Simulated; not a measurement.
Species: PH3 (charge 0, triplet). 
Coordinates optimised at B3LYP-D3(BJ)/def2-TZVP:
```xyz
4

P     -0.0702     0.0069     0.0178
H      0.0448     1.5445     0.0807
H      1.2917    -0.1273    -0.3269
H     -0.2829    -1.5211    -0.0205
```
Charge 0, spin multiplicity 3.

Basis-set convergence of Hartree-Fock and CCSD(T) correlation energies (hartree) with the program. Cores are frozen in MP2, double hybrids, RPA and coupled cluster. Open shells: UHF or UKS. Spin-orbit coupling is left out. Non-relativistic.

| basis | functions | E(HF) | E(corr, CCSD(T)) |
|---|---|---|---|
| aug-cc-pV(D+d)Z | 59 | -342.37075 | -0.15783 |
| aug-cc-pV(T+d)Z | 124 | -342.38392 | -0.18724 |
| aug-cc-pV(Q+d)Z | 227 | -342.38716 | -0.19487 |

Problem. Extrapolate the correlation energy of the two largest sets (X = 3 and 4) as X^-3.

Solution. E(corr) = (64·(-0.19487) - 27·(-0.18724))/37 = -0.2004 Eh, an estimate of the basis-set limit. The largest set recovers 97.2 % of it.
